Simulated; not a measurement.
The input (input.yaml):

```yaml
crystal:
  periodic: [false, false, false]
  atoms:
    - { symbol: Al, position_ang: [0.0, 0.0, 0.0] }
    - { symbol: O, position_ang: [1.2704, 0.0, 1.5187] }
    - { symbol: H, position_ang: [0.3609, -0.2814, 1.8559] }
    - { symbol: H, position_ang: [1.7458, 0.0, 0.2228] }
    - { symbol: Cl, position_ang: [-1.9312, 0.0, -1.115] }
basis:
  gaussian: { orbitals: def2-SVP }
hamiltonian:
  xc: hf
relax:
  f_tol: 0.15
  max_steps: 25
  restrain:
    - { distance: [1, 3], at: 2.21, k: 30.0 }
    - { distance: [0, 1], at: 1.78, k: 30.0 }
    - { distance: [0, 3], at: 1.56, k: 30.0 }
output:
  orbitals: {}
```

Launched with:

```bash
$ dft run input.yaml --threads 1 --pin off --max-ram 2048MiB --backend cpu --events-out ev --progress --plain --runs-dir out
```

Hardware: 1 thread of Arm Neoverse V1 (shared host).

Question: Roughly how long does this run take, and how much memory?

Answer: 7.8 s, with a peak of 0.11 GiB, for 9 ionic steps.
